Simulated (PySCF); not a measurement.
Gas-phase reaction: CH3COOH + 2 C2H2 (acetylene) → C5H8 (cyclic) + CO2

Method: PySCF energies plus ideal-gas RRHO corrections (1 bar). 'Table' is the NASA 1993 thermochemical table (part measured, part estimated). † marks an energy on the PBE0/def2-TZVP geometry and frequencies; other levels use their own. MP2 freezes the core. 6-31G* has spherical d functions here. All species are closed-shell singlets. B3LYP is the form with VWN-RPA correlation. MP2 isn't extrapolated to the basis-set limit; its ΔH°(298 K) is -438.6 kJ in def2-SVP and -405.7 kJ in def2-TZVPP. The harmonic model lacks anharmonicity and excited electronic states, which grow with temperature; levels with a mode under 35 cm⁻¹ are left out. Internal rotation in CH3COOH is treated as a harmonic vibration of one conformer, which makes the entropy rough. The table's entry may be an old estimate for C5H8 (cyclic) (not checked at source).

```tsv
level	ΔH°(298 K), kJ	minus table	ΔG°(1800 K), kJ
table	-383.8	-	-32.4
B3LYP/6-31G*	-436.9	-53.1	-69.4
HF/def2-TZVP†	-367.8	16.0	-6.0
MP2/def2-SVP†	-438.6	-54.8	-76.8
PBE/def2-SVP	-461.9	-78.1	-104.2
PBE0/def2-TZVP	-442.2	-58.4	-80.4
r2SCAN/def2-TZVP†	-426.8	-43.0	-65.0
LDA/def2-TZVP†	-483.8	-100.0	-122.0
```
